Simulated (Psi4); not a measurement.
**AlH3S (SMILES [AlH2][SH]) at M06-2X/def2-TZVP**

What is the energy change on altering one bond length of AlH3S at M06-2X/def2-TZVP? 

The results are computed with Psi4 1.11.

1 further run of the same task is left out (set aside as unsound or not needed).

## Step 1: The system as given

AlH3S has 5 atoms, charge 0, and is taken as a singlet. SMILES: `[AlH2][SH]`. Geometry: relaxed at PBE0-D4/def2-TZVP.

Bond lengths: Al1–S2 2.181 Å, Al1–H3 1.579 Å, Al1–H4 1.581 Å, S2–H5 1.344 Å. Angles: Al1–S2–H5 93.7°, S2–Al1–H3 116.5°, S2–Al1–H4 118.9°, H3–Al1–H4 124.6°.

## Step 2: Energy and forces at M06-2X/def2-TZVP

calc.dat reads:

```
memory 1600 MB

molecule molecule1 {
  Al
  S 1 2.181183
  H 1 1.578613 2 116.54448
  H 1 1.58061 3 124.59871 2 179.99456
  H 2 1.344008 1 93.71841 3 179.9973
  units angstrom
  symmetry c1
}

set basis def2-TZVP
set reference rks
set puream true
set e_convergence 1e-09
set d_convergence 1e-08
set scf_type pk
set dft_radial_points 99
set dft_spherical_points 590

energy_value, wavefunction = gradient('m06-2x', return_wfn=True)
oeprop(wavefunction, 'QUADRUPOLE', 'MAYER_INDICES', 'MULLIKEN_CHARGES', title='M06-2X')
print_variables()
```

Run with:

```
$ psi4 calc.dat calc.out -n 1
```

calc.out:

```text
[...]
  Running in c1 symmetry.
[...]
  Nuclear repulsion =   73.814897903616156
[...]
  Multiplicity = 1
[...]
  Nalpha       = 16
  Nbeta        = 16
[...]
    Number of basis functions: 92
[...]
   @RKS iter   1:  -642.37267646255975   -4.27834e-01   4.37958e-03 ADIIS/DIIS
[...]
   @RKS iter  10:  -642.42417196280439   -2.00089e-11   9.14790e-09 DIIS
[...]
  @RKS Final Energy:  -642.42417196280439
   => Energetics <=
    Nuclear Repulsion Energy =             73.8148979036161563
    One-Electron Energy =               -1036.2187459043741455
    Two-Electron Energy =                 341.5222084067348192
    DFT Exchange-Correlation Energy =     -21.5425323687811918
    Empirical Dispersion Energy =           0.0000000000000000
    VV10 Nonlocal Energy =                  0.0000000000000000
    Total Energy =                       -642.4241719628043938
[...]
  -Total Gradient:
     Atom            X                  Y                   Z
    ------   -----------------  -----------------  -----------------
       1        0.000003921439    -0.000241320387     0.001870770896
       2       -0.000000732140     0.002347152080     0.000953383103
       3       -0.000001399147     0.002962320468    -0.001390009587
       4       -0.000001605664    -0.002873179084    -0.001645338508
       5       -0.000000186792    -0.002213665206     0.000048057776
[...]
 Multipole Moments:
 ------------------------------------------------------------------------------------
     Multipole            Electronic (a.u.)      Nuclear  (a.u.)        Total (a.u.)
 ------------------------------------------------------------------------------------
 L = 1.  Multiply by 2.5417464519 to convert [e a0] to [Debye]
 Dipole X            :          0.0002200           -0.0001693            0.0000508
 Dipole Y            :          0.8842605           -1.1903724           -0.3061119
 Dipole Z            :          1.0897862           -1.3679883           -0.2782021
 Magnitude           :                                                    0.4136434
 L = 2.  Multiply by 1.3450342976 to convert [e a0^2] to [Debye ang]
 Quadrupole XX       :        -19.7354092            0.0000001          -19.7354092
 Quadrupole XY       :         -0.0009515            0.0008923           -0.0000592
[...]
  Mulliken Charges: (a.u.)
   Center  Symbol    Alpha    Beta     Spin     Total
       1    AL     6.32375  6.32375  0.00000  0.35250
       2     S     8.16308  8.16308  0.00000 -0.32616
       3     H     0.54959  0.54959  0.00000 -0.09918
       4     H     0.54737  0.54737  0.00000 -0.09474
       5     H     0.41621  0.41621  0.00000  0.16758
   Total alpha = 16.00000, Total beta = 16.00000, Total charge = -0.00000
  Mayer Bond Indices:
[...]
```

Wall time 30 s (1 thread of Intel Xeon Platinum 8375C at 2.90GHz (Ice Lake), shared host); peak memory 0.87 GiB.

## Step 3: The distorted shape: the energy at M06-2X/def2-TZVP

job.in reads:

```
memory 1600 mb

molecule geom {
  0 1
  Al     1.022579     0.638862    -0.821044
  S      2.767779     0.359962     0.457256
  H     -1.981700    -0.650100     0.351100
  H      1.197579     1.399062    -2.195744
  H      3.598379     0.990862    -0.390344
  symmetry c1
  no_reorient
  no_com
}

set basis def2-TZVP
set puream true
set e_convergence 1e-09
set d_convergence 1e-08
set scf_type pk
set dft_radial_points 99
set dft_spherical_points 590

energy_value, wavefunction = energy("m06-2x", return_wfn=True)
print_variables()
```

Run with:

```
$ psi4 job.in job.out -n 1
```

job.out:

```text
[...]
  Running in c1 symmetry.
[...]
  Nuclear repulsion =   70.433047512402766
[...]
  Multiplicity = 1
[...]
  Nalpha       = 16
  Nbeta        = 16
[...]
    Number of basis functions: 92
[...]
   @RKS iter   1:  -642.20709609198900   -4.14756e-01   4.33524e-03 ADIIS/DIIS
[...]
   @RKS iter  12:  -642.26472631211777   -4.43379e-12   2.82559e-09 DIIS
[...]
    Orbital Energies [Eh]
    ---------------------
    Doubly Occupied:
       1A    -89.920337     2A    -56.929157     3A     -8.280872
       4A     -6.199915     5A     -6.197706     6A     -6.196437
       7A     -4.456023     8A     -2.960715     9A     -2.958002
      10A     -2.956131    11A     -0.831544    12A     -0.506546
      13A     -0.476065    14A     -0.386414    15A     -0.353489
      16A     -0.251518
[...]
  @RKS Final Energy:  -642.26472631211777
   => Energetics <=
    Nuclear Repulsion Energy =             70.4330475124027657
    One-Electron Energy =               -1028.2720171782918896
    Two-Electron Energy =                 337.0413775784786026
    DFT Exchange-Correlation Energy =     -21.4671342247070953
    Empirical Dispersion Energy =           0.0000000000000000
    VV10 Nonlocal Energy =                  0.0000000000000000
    Total Energy =                       -642.2647263121176593
[...]
 Multipole Moments:
 ------------------------------------------------------------------------------------
     Multipole            Electronic (a.u.)      Nuclear  (a.u.)        Total (a.u.)
 ------------------------------------------------------------------------------------
 L = 1.  Multiply by 2.5417464519 to convert [e a0] to [Debye]
 Dipole X            :       -112.9073244          114.1248107            1.2174863
 Dipole Y            :        -29.2013255           29.8660292            0.6647037
 Dipole Z            :          9.8218695          -10.5682253           -0.7463558
 Magnitude           :                                                    1.5751669
[...]
```

Run time: 25 s. Hardware: 1 thread of Intel Xeon Platinum 8375C at 2.90GHz (Ice Lake), shared host; peak memory 0.84 GiB.

## Step 4: Results

Level: M06-2X/def2-TZVP.

| quantity | value |
| --- | --- |
| first shape: total energy | -642.42417 Eh |
| first shape: dipole moment | 1.05 D |
| first shape: HOMO energy | -8.96 eV |
| first shape: LUMO energy | -0.81 eV |
| first shape: HOMO–LUMO gap | 8.15 eV |
| first shape: largest force on an atom | 0.170 eV/Å |
| distorted shape: total energy | -642.26473 Eh |
| distorted shape: dipole moment | 4.00 D |
| distorted shape: HOMO energy | -6.84 eV |
| distorted shape: LUMO energy | -2.93 eV |
| distorted shape: HOMO–LUMO gap | 3.92 eV |
| energy change with the Al1–H3 bond stretched from 1.579 to 3.473 Å | 4.339 eV |

**Reading.** One bond (distorted shape) is far stretched, which a spin-restricted single reference describes badly; a broken-symmetry solution may lie lower. With the Al1–H3 bond stretched from 1.579 to 3.473 Å the energy rises by 4.34 eV (100 kcal/mol). The first shape isn't relaxed at this level, so the change isn't measured from a minimum. A restricted reference can't describe the breaking bond well at this length. Mulliken charges (first shape) run from -0.33 on S2 to +0.35 on Al1; they depend strongly on the basis.
